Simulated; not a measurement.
C₃H₈, charge -1, doublet, at the geometry of the source list (a state made from the parent by changing its charge; the spin is typed, not shown lowest) (a gas-phase anion, which may not be bound at this level). Base run: the program with PBE/def2-SV(P).

The input:
Input:
```yaml
crystal:
  periodic: [false, false, false]
  atoms:
    - {symbol: C, position_ang: [1.12840000, 0.51630000, -0.31860000]}
    - {symbol: C, position_ang: [0.13190000, -0.60600000, -0.05960000]}
    - {symbol: C, position_ang: [-1.22700000, -0.06370000, 0.36310000]}
    - {symbol: H, position_ang: [2.09270000, 0.11340000, -0.61920000]}
    - {symbol: H, position_ang: [0.76850000, 1.17070000, -1.10960000]}
    - {symbol: H, position_ang: [1.27120000, 1.11390000, 0.57910000]}
    - {symbol: H, position_ang: [0.52000000, -1.26200000, 0.72310000]}
    - {symbol: H, position_ang: [0.01720000, -1.20520000, -0.96590000]}
    - {symbol: H, position_ang: [-1.92660000, -0.87630000, 0.54410000]}
    - {symbol: H, position_ang: [-1.13690000, 0.52100000, 1.27610000]}
    - {symbol: H, position_ang: [-1.63960000, 0.57770000, -0.41260000]}
basis:
  gaussian:
    orbitals: def2-SV_P_.json
hamiltonian:
  xc: pbe
total_charge: -1
magnetization: {spin_polarized: true, initial_magnetization: 1}
```
The basis file holds def2-SV(P) in the JSON format of the Basis Set Exchange.

Each row names what was changed in the base input (with any setting that the change needs).

```csv
change,ΔE vs base (kcal/mol)
base,0.000
"point_charge = charge:1.0 position_ang:-4.0352, 3.1706, -0.7428",-71.9
lower_state_search = light,0.000
"final_grid = 6, 12, 29",-0.008
nuclear_model = gaussian,0.006
"final_grid = 14, 28, 59",0.001
"final_grid = 10, 20, 41",0.001
forces = on,0.000
"final_grid = 4, 8, 17",-0.136
fitting.mean_field = def2-universal-JKFIT,-0.042
accuracy = high,0.003
```

A gas-phase anion may not be bound at this level; its values then depend on the basis.
